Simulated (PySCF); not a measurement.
Point groups of optimised structures. Level of theory: PySCF 2.14.0, PBE0-D3(BJ)/def2-SVP geometry optimisation, gas phase, def2 core potentials past Kr. The symmetry is that of the one conformer found, every atom within 0.08 Å of its image; none is proved a minimum here.

Problem. `[NH3+][InH3-]`: symmetry, top, dipole?

Solution. C3v; prolate symmetric top; symmetry number 3; 6 operations, which sort the 8 atoms into 4 sets; dipole 5.04 D, along the axis; A, B, C = 42796, 5203, 5203 MHz.

Problem. Point group, rotor type and polarity of `[Cl][Mn]` [septet]?

Solution. C∞v; linear; symmetry number 1; dipole 3.35 D, along the axis.

Problem. Point group, rotor type and polarity of `[O:1]=[CH:2][c:3]1[s:4][n:5][cH:6][c:7]1[F:8]` with O1–C2–C3–S4 -1°?

Solution. Cs; asymmetric top; symmetry number 1; 2 operations, which sort the 10 atoms into 10 sets; dipole 2.24 D, in the ab plane, which is the mirror; A, B, C = 2469, 1836, 1053 MHz; heavy atoms equivalent by symmetry: none.

Problem. What symmetry has `[CH2:1]=[C:2]([CH2:3][CH3:4])[CH2:5][CH2:6][CH3:7]` with C1–C2–C3–C4 -124°, C1–C2–C5–C6 -122°, C2–C5–C6–C7 178°?

Solution. C1; asymmetric top; symmetry number 1; this conformer is chiral (no improper operation); dipole 0.60 D; A, B, C = 3494, 1581, 1217 MHz.

Problem. Point group, rotor type and polarity of `[S:1]=[PH:2]1[CH:3]=[CH:4][CH:5]=[CH:6]1`?

Solution. Cs; asymmetric top; symmetry number 1; 2 operations, which sort the 11 atoms into 7 sets; dipole 4.52 D, in the ac plane, which is the mirror; heavy atoms equivalent by symmetry: C3/C6, C4/C5.

Cost: 5 timed runs behind this (PBE0-D3(BJ)/def2-SVP geometry optimisation; inputs of 2 to 21 atoms) took 4.3 s to 2 min of wall time each (median 15 s), on one thread of various AMD EPYC, Arm Neoverse and Intel Xeon processors (where recorded). Some hosts were shared with other jobs, which can slow a run.
